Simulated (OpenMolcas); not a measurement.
# HF/ANO-S-VDZ (Cholesky decomposition) run of C4H8O (butyraldehyde)

What is the vertical electron affinity of C4H8O (butyraldehyde) at HF/ANO-S-VDZ (Cholesky decomposition)? 

The results are computed with OpenMolcas 26.06.

## 1. The molecule

C4H8O has 13 atoms, charge 0, and is taken as a singlet. SMILES: `CCCC=O`. The coordinates come from a PBE0-D4/def2-TZVP relaxation. This is one conformer, not always the lowest.

Bond lengths: C1–C2 1.520 Å, C2–C3 1.518 Å, C3–C4 1.499 Å, C4–O5 1.201 Å, C1–H6 1.092 Å, C1–H7 1.094 Å, C1–H8 1.091 Å, C2–H9 1.094 Å, C2–H10 1.094 Å, C3–H11 1.099 Å, C3–H12 1.099 Å, C4–H13 1.113 Å. Some angles: C1–C2–C3 113.0°, C2–C3–C4 115.1°, C3–C4–O5 125.2°, C1–C2–H9 109.7°, C1–C2–H10 109.6°, C3–C2–H9 108.7°, C3–C2–H10 108.7°, C2–C1–H6 111.1°, C2–C1–H7 111.1°, C2–C1–H8 111.1°.

## 2. The energy at HF/ANO-S-VDZ (Cholesky decomposition)

job.inp

```
>>> EXPORT MOLCAS_PRINT=2

&GATEWAY
  Coord
  13
  angstrom
  C       -1.358800       0.247600       0.768800
  C        0.157400       0.343500       0.817500
  C        0.841700      -0.545800      -0.204400
  C        0.730100      -0.083300      -1.626300
  O        0.239700       0.954200      -1.979300
  H       -1.817000       0.888100       1.525300
  H       -1.694400      -0.776900       0.955600
  H       -1.740200       0.557700      -0.205500
  H        0.513100       0.070500       1.815300
  H        0.465500       1.378500       0.645000
  H        0.464500      -1.576800      -0.164500
  H        1.919000      -0.637400      -0.005700
  H        1.164600      -0.781200      -2.376600
  Basis=ANO-S-VDZ
  Group=NoSym

&SEWARD
  Low

&SCF
  PrOrbitals=0
```

The run is started by

```bash
$ export MOLCAS_MEM=1860
$ pymolcas job.inp > job.log
```

The program printed:

```text
--- Start Module: gateway ---
[...]
--- Stop Module: gateway /rc=_RC_ALL_IS_WELL_ ---
--- Start Module: seward ---
[...]
      Basis functions           61
--- Stop Module: seward /rc=_RC_ALL_IS_WELL_ ---
[...]
--- Start Module: scf ---
[...]
       Convergence after  13 Iterations
[...]
::    Total SCF energy                               -230.8970133291
[...]
      Total spin, S                                     0.0000000000
[...]
      Total electronic charge=   40.000000
      Total            charge=   -0.000000
[...]
      Dipole Moment (debye):
      Origin of the operator (angstrom)=    0.1048    0.1932   -0.4494
                   X=  1.2955E+00               Y= -2.7600E+00               Z=  1.6376E+00           Total=  3.4608E+00
      Quadrupole Moment (debye*angstrom):
[...]
--- Stop Module: scf /rc=_RC_ALL_IS_WELL_ ---
[...]
```

It took 2.6 s on 1 thread of Arm Neoverse V2, shared host; peak memory 0.08 GiB.

## 3. The doublet anion, same level

job.input

```
* C4H8O Hartree-Fock

&gateway
  coord
  13
  angstrom
  C       -1.358800       0.247600       0.768800
  C        0.157400       0.343500       0.817500
  C        0.841700      -0.545800      -0.204400
  C        0.730100      -0.083300      -1.626300
  O        0.239700       0.954200      -1.979300
  H       -1.817000       0.888100       1.525300
  H       -1.694400      -0.776900       0.955600
  H       -1.740200       0.557700      -0.205500
  H        0.513100       0.070500       1.815300
  H        0.465500       1.378500       0.645000
  H        0.464500      -1.576800      -0.164500
  H        1.919000      -0.637400      -0.005700
  H        1.164600      -0.781200      -2.376600
  basis=ANO-S-VDZ
  group=NoSym

&seward
  low

&scf
  uhf
  charge=-1
  spin=2
  prorbitals=0
```

The run is started by

```bash
$ export MOLCAS_MEM=1860
$ pymolcas job.input > job.log
```

The program printed:

```text
--- Start Module: gateway ---
[...]
--- Stop Module: gateway /rc=_RC_ALL_IS_WELL_ ---
--- Start Module: seward ---
[...]
      Basis functions           61
--- Stop Module: seward /rc=_RC_ALL_IS_WELL_ ---
[...]
--- Start Module: scf ---
[...]
       Convergence after  19 Iterations
[...]
::    Total SCF energy                               -230.8235961755
[...]
      Total spin, S                                     0.5091108558
[...]
      Total electronic charge=   41.000000
      Total            charge=   -1.000000
[...]
      Dipole Moment (debye):
      Origin of the operator (angstrom)=    0.1048    0.1932   -0.4494
                   X= -1.0276E+00               Y= -1.9090E+00               Z=  5.9462E+00           Total=  6.3291E+00
      Center of Charge (angstrom)
[...]
--- Stop Module: scf /rc=_RC_ALL_IS_WELL_ ---
[...]
```

Run time: 4.5 s. Hardware: 1 thread of Arm Neoverse V2, shared host; peak memory 0.08 GiB.

## 4. Results

Level: HF/ANO-S-VDZ (Cholesky decomposition).

```
                                         quantity          value
                      singlet C4H8O: total energy  -230.89701 Eh
                     singlet C4H8O: dipole moment         3.46 D
                       singlet C4H8O: HOMO energy      -11.60 eV
                       singlet C4H8O: LUMO energy        3.23 eV
                     singlet C4H8O: HOMO–LUMO gap       14.84 eV
                      doublet anion: total energy  -230.82360 Eh
doublet anion: HOMO energy (highest over α and β)        0.49 eV
 doublet anion: LUMO energy (lowest over α and β)        7.12 eV
                              doublet anion: ⟨S²⟩          0.768
vertical electron affinity (to the doublet anion)      -1.998 eV
```

**Reading.** The anion lies 2.00 eV (46 kcal/mol) above the neutral: the electron isn't bound at this level, and such a value depends on the basis. Without diffuse functions anions come out too high. Hartree–Fock misses the correlation that binds many anions. The HOMO (doublet anion) lies at positive energy, 0.49 eV: the electron is unbound at this level or held by a compact basis; values depend on the basis.
